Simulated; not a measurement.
Born–Oppenheimer molecular dynamics of C2H7B (10 atoms, charge 0, multiplicity 1). It goes on from the last frame of an earlier run, with new velocities.

Computed with RKS PBE-D4/def2-SVP.

* ensemble: NVE (velocity Verlet)
* time step: 0.5 fs
* steps asked: 100
* starting velocities drawn for: 200 K
* seed: 475620

Frames 1 fs apart, positions in Å, forces in eV/Å.

Velocities at 5 fs (Å/ps):

```
B -1.36 0.04 -1.77
C 0.88 -0.84 -3.62
H 7.86 -17.90 12.79
H 6.82 5.46 -4.07
H 5.66 16.08 -9.97
C 0.14 -0.99 4.74
H -14.95 -0.44 -4.41
H -6.38 0.82 -0.40
H 4.00 8.53 11.80
H -0.57 8.74 -0.13
```

```xyz
10
Properties=species:S:1:pos:R:3:forces:R:3 time_fs=5 energy_less_start_eV=0.096 T=107
B 0.018 0.058 0.035 0.65 0.60 -1.71
C 0.033 -0.033 1.563 -0.41 -0.91 0.31
H -0.871 -0.554 1.891 -0.45 -0.34 0.36
H 0.892 -0.455 2.081 0.73 -0.58 -0.04
H -0.043 0.921 2.048 -0.35 1.53 0.25
C 1.370 0.006 -0.786 -0.07 -1.34 0.35
H 1.655 -1.095 -0.790 -0.13 0.32 0.35
H 1.474 0.216 -1.867 -0.29 0.63 0.09
H 2.142 0.460 -0.144 0.49 0.21 -0.22
H -1.011 0.245 -0.603 -0.18 -0.12 0.27
10
Properties=species:S:1:pos:R:3:forces:R:3 time_fs=6 energy_less_start_eV=0.049 T=152
B 0.017 0.058 0.033 0.60 0.61 -1.64
C 0.034 -0.035 1.559 -0.52 -0.61 0.81
H -0.865 -0.574 1.906 -0.21 -0.10 0.24
H 0.902 -0.452 2.077 0.59 -0.46 -0.13
H -0.039 0.943 2.039 -0.33 0.88 -0.01
C 1.370 0.004 -0.782 0.10 -0.97 0.31
H 1.640 -1.094 -0.793 -0.03 0.19 0.37
H 1.467 0.220 -1.866 -0.26 0.61 0.24
H 2.148 0.470 -0.134 0.23 0.00 -0.44
H -1.013 0.254 -0.601 -0.17 -0.14 0.24
10
Properties=species:S:1:pos:R:3:forces:R:3 time_fs=7 energy_less_start_eV=0.010 T=190
B 0.017 0.059 0.029 0.53 0.60 -1.46
C 0.034 -0.036 1.556 -0.54 -0.24 1.38
H -0.861 -0.594 1.923 0.07 0.17 0.09
H 0.918 -0.453 2.071 0.31 -0.26 -0.27
H -0.038 0.975 2.030 -0.28 0.06 -0.32
C 1.371 0.002 -0.776 0.24 -0.52 0.25
H 1.624 -1.091 -0.792 0.09 -0.02 0.36
H 1.456 0.230 -1.864 -0.23 0.54 0.36
H 2.156 0.479 -0.127 -0.01 -0.19 -0.61
H -1.016 0.260 -0.598 -0.16 -0.15 0.21
10
Properties=species:S:1:pos:R:3:forces:R:3 time_fs=8 energy_less_start_eV=-0.004 T=204
B 0.016 0.061 0.023 0.42 0.58 -1.18
C 0.034 -0.038 1.555 -0.46 0.04 1.78
H -0.856 -0.613 1.940 0.30 0.41 -0.04
H 0.937 -0.458 2.063 -0.03 -0.03 -0.40
H -0.040 1.006 2.018 -0.22 -0.66 -0.53
C 1.371 -0.001 -0.771 0.30 -0.08 0.16
H 1.609 -1.088 -0.788 0.19 -0.23 0.32
H 1.444 0.244 -1.858 -0.18 0.45 0.42
H 2.165 0.486 -0.127 -0.18 -0.33 -0.68
H -1.020 0.266 -0.593 -0.15 -0.15 0.15
10
Properties=species:S:1:pos:R:3:forces:R:3 time_fs=9 energy_less_start_eV=-0.009 T=209
B 0.017 0.063 0.017 0.30 0.54 -0.81
C 0.034 -0.040 1.554 -0.31 0.19 1.89
H -0.849 -0.627 1.957 0.41 0.56 -0.14
H 0.955 -0.462 2.051 -0.31 0.17 -0.48
H -0.044 1.032 2.001 -0.16 -1.13 -0.60
C 1.372 -0.003 -0.766 0.29 0.24 0.03
H 1.596 -1.088 -0.780 0.27 -0.37 0.26
H 1.430 0.264 -1.848 -0.13 0.34 0.40
H 2.171 0.491 -0.133 -0.24 -0.39 -0.63
H -1.026 0.270 -0.586 -0.13 -0.14 0.09
10
Properties=species:S:1:pos:R:3:forces:R:3 time_fs=10 energy_less_start_eV=-0.028 T=227
B 0.017 0.065 0.010 0.15 0.47 -0.38
C 0.033 -0.042 1.556 -0.12 0.25 1.68
H -0.838 -0.637 1.973 0.39 0.60 -0.17
H 0.971 -0.465 2.035 -0.48 0.30 -0.47
H -0.050 1.047 1.978 -0.11 -1.32 -0.54
C 1.373 -0.006 -0.760 0.19 0.37 -0.14
H 1.586 -1.091 -0.770 0.30 -0.39 0.17
H 1.414 0.286 -1.835 -0.07 0.21 0.30
H 2.176 0.491 -0.145 -0.17 -0.36 -0.47
H -1.034 0.272 -0.578 -0.09 -0.13 0.02
10
Properties=species:S:1:pos:R:3:forces:R:3 time_fs=11 energy_less_start_eV=-0.061 T=259
B 0.018 0.068 0.003 -0.01 0.37 0.08
C 0.032 -0.043 1.558 0.07 0.21 1.19
H -0.823 -0.641 1.987 0.24 0.54 -0.15
H 0.982 -0.465 2.014 -0.50 0.36 -0.38
H -0.056 1.049 1.950 -0.06 -1.22 -0.37
C 1.373 -0.008 -0.755 0.03 0.30 -0.33
H 1.578 -1.098 -0.759 0.29 -0.27 0.07
H 1.398 0.310 -1.818 -0.01 0.09 0.14
H 2.178 0.489 -0.161 0.00 -0.25 -0.22
H -1.042 0.274 -0.570 -0.04 -0.12 -0.05
10
Properties=species:S:1:pos:R:3:forces:R:3 time_fs=12 energy_less_start_eV=-0.088 T=284
B 0.019 0.071 -0.005 -0.18 0.24 0.54
C 0.031 -0.044 1.562 0.24 0.07 0.48
H -0.805 -0.639 2.000 -0.01 0.37 -0.06
H 0.988 -0.461 1.989 -0.38 0.35 -0.21
H -0.063 1.040 1.919 -0.04 -0.83 -0.11
C 1.375 -0.010 -0.750 -0.17 0.10 -0.52
H 1.573 -1.107 -0.747 0.25 -0.06 -0.03
H 1.382 0.336 -1.800 0.05 -0.04 -0.05
H 2.181 0.484 -0.180 0.23 -0.10 0.08
H -1.050 0.274 -0.563 0.02 -0.10 -0.11
10
Properties=species:S:1:pos:R:3:forces:R:3 time_fs=13 energy_less_start_eV=-0.079 T=276
B 0.019 0.074 -0.012 -0.36 0.10 0.97
C 0.030 -0.046 1.566 0.37 -0.21 -0.33
H -0.788 -0.634 2.013 -0.31 0.15 0.06
H 0.991 -0.454 1.963 -0.14 0.28 0.00
H -0.071 1.023 1.886 -0.04 -0.18 0.20
C 1.375 -0.012 -0.745 -0.32 -0.11 -0.70
H 1.571 -1.117 -0.735 0.19 0.18 -0.14
H 1.366 0.360 -1.783 0.11 -0.16 -0.22
H 2.186 0.478 -0.197 0.43 0.04 0.34
H -1.059 0.273 -0.556 0.08 -0.08 -0.16
10
Properties=species:S:1:pos:R:3:forces:R:3 time_fs=14 energy_less_start_eV=-0.028 T=227
B 0.019 0.078 -0.018 -0.51 -0.05 1.33
C 0.030 -0.047 1.569 0.40 -0.57 -1.11
H -0.774 -0.628 2.025 -0.57 -0.06 0.17
H 0.993 -0.445 1.936 0.16 0.17 0.21
H -0.079 1.005 1.856 -0.06 0.59 0.50
C 1.376 -0.014 -0.741 -0.36 -0.21 -0.81
H 1.571 -1.125 -0.724 0.13 0.37 -0.24
H 1.352 0.384 -1.768 0.16 -0.28 -0.34
H 2.195 0.472 -0.212 0.51 0.11 0.50
H -1.066 0.272 -0.551 0.14 -0.06 -0.21
10
Properties=species:S:1:pos:R:3:forces:R:3 time_fs=15 energy_less_start_eV=0.038 T=163
B 0.019 0.081 -0.022 -0.64 -0.19 1.62
C 0.030 -0.049 1.572 0.31 -0.87 -1.66
H -0.766 -0.623 2.040 -0.68 -0.20 0.23
H 0.996 -0.434 1.912 0.43 0.06 0.41
H -0.087 0.992 1.830 -0.07 1.20 0.70
C 1.376 -0.017 -0.738 -0.24 -0.11 -0.84
H 1.571 -1.130 -0.716 0.09 0.45 -0.33
H 1.338 0.404 -1.756 0.21 -0.40 -0.39
H 2.208 0.467 -0.222 0.40 0.08 0.52
H -1.072 0.270 -0.549 0.19 -0.03 -0.24
10
Properties=species:S:1:pos:R:3:forces:R:3 time_fs=16 energy_less_start_eV=0.082 T=122
B 0.018 0.084 -0.026 -0.73 -0.31 1.82
C 0.030 -0.052 1.573 0.12 -0.89 -1.86
H -0.763 -0.619 2.056 -0.59 -0.20 0.18
H 1.003 -0.422 1.891 0.56 0.00 0.53
H -0.096 0.990 1.811 -0.05 1.34 0.75
C 1.377 -0.019 -0.735 0.00 0.18 -0.82
H 1.573 -1.131 -0.711 0.06 0.42 -0.40
H 1.327 0.421 -1.747 0.26 -0.51 -0.37
H 2.226 0.463 -0.227 0.14 -0.02 0.42
H -1.077 0.268 -0.548 0.23 -0.01 -0.26
```

Of the whole run (50 fs, mean temperature of the second half 182 K): The conserved energy stayed within 0.094 meV per atom of its start (net change 0.018 meV per atom), so the integration is sound. A run of 0.05 ps of so small a system gives no equilibrium averages.

Time of the run: 3.1 min on 1 thread of Arm Neoverse V1 (shared host), peak memory 0.13 GiB.
